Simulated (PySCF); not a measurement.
**BH5O (B(H2O)H3) at 4 levels**

Wanted: a comparison of 4 runs (RPA/STO-3G, BCCD(T)/STO-3G, CCSDT/STO-3G, CCSD(T)/STO-3G) of BH5O (B(H2O)H3). The job is set up through a Python script.

The results are computed with PySCF 2.14.0.

## 1. The system as given

BH5O has 7 atoms, charge 0, and is taken as a singlet. SMILES: `[H]B([H])([H])<-O`. The start is not the relaxed shape. At this shape the atoms don't form one bonded unit as the SMILES string has it.

Bond lengths: B1–O2 1.700 Å, O2–H3 0.963 Å, O2–H4 0.962 Å, B1–H5 1.182 Å, B1–H6 1.191 Å. Angles: B1–O2–H3 102.2°, B1–O2–H4 102.2°, O2–B1–H5 103.7°, O2–B1–H6 104.3°, H3–O2–H4 109.6°, H5–B1–H6 114.2°.

## 2. A single-point energy at RPA/STO-3G (run 1)

job.py reads:

```python
from pyscf import gto, scf
from pyscf.gw.rpa import RPA

mol = gto.Mole()
mol.atom = '''
B        0.730852       1.093235      -0.321206
O        0.763872       1.058285       1.378414
H       -0.173008       1.062325       1.600174
H        1.149372       1.913835       1.592464
H        1.873172       1.136395      -0.622606
H        0.118792       2.081255      -0.582506
H       -0.484730      -1.115770      -0.958620
'''
mol.verbose = 3
mol.spin = 0
mol.max_memory = 1860
mol.basis = 'sto-3g'
mol.build()

mf = scf.RHF(mol)
mf.conv_tol = 1e-10
mf.kernel()
if not mf.converged:
    mf = mf.newton().run(mf.mo_coeff, mf.mo_occ)

rpa = RPA(mf, frozen=2)
rpa.kernel()
e_exx = mf.e_tot
etot = e_exx + rpa.e_corr
print('Final energy', etot)
```

On the command line:

```console
OMP_NUM_THREADS=1 python job.py
```

Log:

```text
converged SCF energy = -100.785209517238
E(RPA) = -100.961541528455  E_corr = -0.172916854711804  E_hf = -100.788624673743
Final energy -100.95812637195029
```

It took 1.2 s on 1 thread of Arm Neoverse V1, shared host; peak memory 0.12 GiB.

## 3. A single-point energy at BCCD(T)/STO-3G (run 2)

input.xyz reads:

```xyz
7

B      0.730852     1.093235    -0.321206
O      0.763872     1.058285     1.378414
H     -0.173008     1.062325     1.600174
H      1.149372     1.913835     1.592464
H      1.873172     1.136395    -0.622606
H      0.118792     2.081255    -0.582506
H     -0.484730    -1.115770    -0.958620
```

job.py reads:

```python
from pyscf import gto, cc
from pyscf.cc.bccd import bccd_kernel_

molecule = gto.Mole()
molecule.atom = 'input.xyz'
molecule.charge = 0
molecule.max_memory = 1860
molecule.basis = 'sto-3g'
molecule.verbose = 4
molecule.build()

hf = molecule.RHF()
hf.conv_tol = 1e-10
hf.kernel()
if not hf.converged:
    hf = hf.newton().run(hf.mo_coeff, hf.mo_occ)

mycc = cc.CCSD(hf, frozen=2).run()
mycc = bccd_kernel_(mycc, diis=True)
e_t = mycc.ccsd_t()
e_final = mycc.e_tot + e_t
print('E = %.10f Eh' % e_final)
```

On the command line:

```console
OMP_NUM_THREADS=1 python job.py
```

Log:

```text
PySCF version 2.14.0

[... 59 lines left out ...]
converged SCF energy = -100.785209517238
[... 12 lines left out ...]
Init t2, MP2 energy = -100.932684980237  E_corr(MP2) -0.147475462998597
[... 14 lines left out ...]
CCSD converged
[... 25 lines left out ...]
CCSD converged
[... 26 lines left out ...]
CCSD converged
[... 21 lines left out ...]
CCSD converged
[... 3 lines left out ...]
******** <class 'pyscf.cc.ccsd.CCSD'> ********
CC2 = 0
CCSD nocc = 7, nmo = 13
frozen orbitals 2
max_cycle = 50
direct = 0
conv_tol = 1e-07
conv_tol_normt = 1e-05
diis_space = 6
diis_start_cycle = 0
diis_start_energy_diff = 1e+09
Init E_corr(CCSD) = -0.2363168831304
cycle = 1  E_corr(CCSD) = -0.236316044343973  dE = 8.38786427e-07  norm(t1,t2) = 0.000102259
cycle = 2  E_corr(CCSD) = -0.236319218743888  dE = -3.17439992e-06  norm(t1,t2) = 2.63611e-05
cycle = 3  E_corr(CCSD) = -0.236317350915016  dE = 1.86782887e-06  norm(t1,t2) = 1.2523e-05
cycle = 4  E_corr(CCSD) = -0.236317355465524  dE = -4.55050791e-09  norm(t1,t2) = 1.79707e-06
CCSD converged
E(CCSD) = -101.0091394234953  E_corr = -0.2363173554655242
BCC iter:    3  E:    -101.009139423495  dE:    5.156e-07  |t1|:    4.160e-06
CCSD(T) correction = -0.00342875304843321
E = -101.0125681765 Eh
```

It took 1.4 s on 1 thread of Arm Neoverse V1, shared host; peak memory 0.12 GiB.

## 4. The energy at CCSDT/STO-3G (run 3)

input.xyz is that of step 3.

run.py reads:

```python
from pyscf import gto, scf, cc

system = gto.Mole()
system.atom = 'input.xyz'
system.basis = 'sto-3g'
system.verbose = 4
system.max_memory = 1860
system.charge = 0
system.spin = 0
system.build()

calc0 = scf.RHF(system)
calc0.conv_tol = 1e-10
calc0.kernel()
if not calc0.converged:
    calc0 = calc0.newton().run(calc0.mo_coeff, calc0.mo_occ)

mycc = cc.CCSDT(calc0, frozen=2)
mycc.kernel()
e_tot = mycc.e_tot
print('E(%s) = %.9f' % ('CCSDT', e_tot))
```

On the command line:

```console
OMP_NUM_THREADS=1 python run.py
```

Log:

```text
PySCF version 2.14.0

[... 59 lines left out ...]
converged SCF energy = -100.785209517238
[... 16 lines left out ...]
WARN: A large `blksize` is being used, which may cause large memory consumption
[... 12 lines left out ...]
Init t2, MP2 energy = -100.932684980237  E_corr(MP2) -0.147475462999
[... 15 lines left out ...]
RCCSDT converged
[... 3 lines left out ...]
E(CCSDT) = -101.013001854
```

Wall time 1.4 s (1 thread of Arm Neoverse V1, shared host); peak memory 0.11 GiB.

## 5. The energy at CCSD(T)/STO-3G (run 4)

run.py reads:

```python
from pyscf import gto, cc

molecule = gto.M(
    atom='''
B      0.730852     1.093235    -0.321206
O      0.763872     1.058285     1.378414
H     -0.173008     1.062325     1.600174
H      1.149372     1.913835     1.592464
H      1.873172     1.136395    -0.622606
H      0.118792     2.081255    -0.582506
H     -0.484730    -1.115770    -0.958620
''',
    basis='sto-3g',
    max_memory=1860,
    verbose=4,
    charge=0,
)

mf = molecule.RHF()
mf.conv_tol = 1e-10
mf.kernel()
if not mf.converged:
    mf = mf.newton().run(mf.mo_coeff, mf.mo_occ)

mycc = cc.CCSD(mf, frozen=2)
mycc.kernel()
e_t = mycc.ccsd_t()
energy = mycc.e_tot + e_t
print('E = %.10f Eh' % energy)
```

On the command line:

```console
OMP_NUM_THREADS=1 python run.py
```

Log:

```text
PySCF version 2.14.0

[... 59 lines left out ...]
converged SCF energy = -100.785209517238
[... 12 lines left out ...]
Init t2, MP2 energy = -100.932684980237  E_corr(MP2) -0.147475462998597
[... 14 lines left out ...]
CCSD converged
[... 2 lines left out ...]
E = -101.0134149528 Eh
```

Run time: 1 s. Hardware: 1 thread of Arm Neoverse V1, shared host; peak memory 0.12 GiB.

## 6. All runs side by side

```tsv
run	level	energy (Eh)	dipole moment (D) of the reference	HOMO energy (eV)	LUMO energy (eV)	wall time
1	RPA/STO-3G	-100.958126	6.43	-3.68	5.92	1.2 s
2	BCCD(T)/STO-3G	-101.012568	–	–	–	1.4 s
3	CCSDT/STO-3G	-101.013002	6.43	-3.68	5.92	1.4 s
4	CCSD(T)/STO-3G	-101.013415	6.43	-3.68	5.92	1 s
```

## 7. Results

| quantity | value |
| --- | --- |
| run 4: total energy | -101.01341 Eh |
| run 4: dipole moment (Hartree–Fock density) | 6.43 D |
| run 4: HOMO energy (Hartree–Fock orbitals) | -3.68 eV |
| run 4: LUMO energy (Hartree–Fock orbitals) | 5.92 eV |
| run 4: HOMO–LUMO gap (Hartree–Fock orbitals) | 9.59 eV |
| run 4: correlation energy (2 core orbitals frozen) | -228.2 mEh |
| run 4: (T) correction | -4.20 mEh |
| run 4: T1 diagnostic | 0.044 |

**Reading.** All runs together took 5 s, the longest 1.4 s.
